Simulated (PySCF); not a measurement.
An unknown is described by computed data only.

Formula: C5H7N.

| Property | Result |
| --- | --- |
| UV, first state | lowest singlet excitation: 6.74 eV (184 nm, f = 0.043) [TDDFT B3LYP/def2-SVPD] |
| Polarisability | 64.3 au [B3LYP/def2-SVPD] |
| Rotational structure | rotational constants A, B, C: 8.319, 1.878, 1.768 GHz [GFN2-xTB] |
| NMR, other nuclei | isotropic shieldings of nuclei other than C and H, by class: -30 (1 N) ppm [GIAO PBE0/pcSseg-1] |
| 13C NMR | chemical shifts (computed TMS as zero) by class: 138.7 (1 C), 126.2 (1 C), 121.3 (1 C), 16.1 (1 C), 16.0 (1 C) ppm [GIAO PBE0/pcSseg-1] |
| Triplet | lowest triplet excitation (Tamm–Dancoff): 4.51 eV [TDA B3LYP/def2-SVPD] |
| Dipole | 4.22 D [B3LYP/def2-SVPD] |
| 1H NMR | chemical shifts (computed TMS as zero) by class: 6.08 (1 H), 5.69 (1 H), 3.03 (2 H), 1.87 (3 H) ppm [GIAO PBE0/pcSseg-1] |

Electronic properties: PySCF, gas phase, density fitting. Levels stand in brackets. Isolated species at its GFN2-xTB geometry (one conformer only). NMR values are class means; diastereotopic atoms form classes of their own.

Problem. Give a SMILES that accounts for the data.

Solution. Numbering: `[CH3:1]/[CH:2]=[CH:3]\[CH2:4][C:5]#[N:6]`. Its formula, C5H7N, gives 3 degrees of unsaturation: 0 rings and 3 π bonds in the structure found. 5 carbons fall into 5 classes; from least to most shielded: alkene CH carbon [C2] (138.7 ppm), alkene CH carbon [C3] (126.2 ppm), nitrile carbon [C5] (121.3 ppm), sp3 carbon next to a nitrile [C4] (16.1 ppm), allylic carbon [C1] (16.0 ppm). Hydrogen classes from least to most shielded: 1 H on an alkene CH carbon, C2 (6.08 ppm), 1 H on an alkene CH carbon, C3 (5.69 ppm), 2 H on an sp3 carbon next to a nitrile, C4 (3.03 ppm, a mean of values up to 0.5 ppm apart in this geometry), 3 H on an allylic carbon, C1 (1.87 ppm). The other shieldings belong to: -30 ppm, nitrile nitrogen [N6]. The optimised geometry has point group C1 and is an asymmetric top. Structure: `C(/C=C\C)C#N`. Computed isomers that give other values at the same levels: `C=C(C)CC#N` (13C chemical shifts (computed TMS as zero) by class: 146.1 (1 C), 122.6 (1 C), 122.0 (1 C), 27.8 (1 C), 24.6 (1 C) ppm); `Cn1cccc1` (rotational constant A: 8.909 GHz; this holds for the one conformer computed); `C=N[C@]12C[C@H]1C2` (13C chemical shifts (computed TMS as zero) by class: 151.9 (1 C), 36.3 (1 C), 35.5 (2 C), 23.3 (1 C) ppm). The assignments are read from this structure; whether some other isomer fits the data as well wasn't checked.

Shape of the structure used: `[CH3:1]/[CH:2]=[CH:3]\[CH2:4][C:5]#[N:6]`: C2–C3–C4–C5 107°.

Wall-clock times with 13 atoms in the input: PBE0/pcSseg-1 NMR shielding (3 runs), 12 to 17 s each; TDDFT B3LYP/def2-SVPD, 21 s; TDDFT PBE0/def2-SVPD, 22 s. They ran on one thread (processor not recorded). The times give a sense of scale, and aren't a controlled comparison.
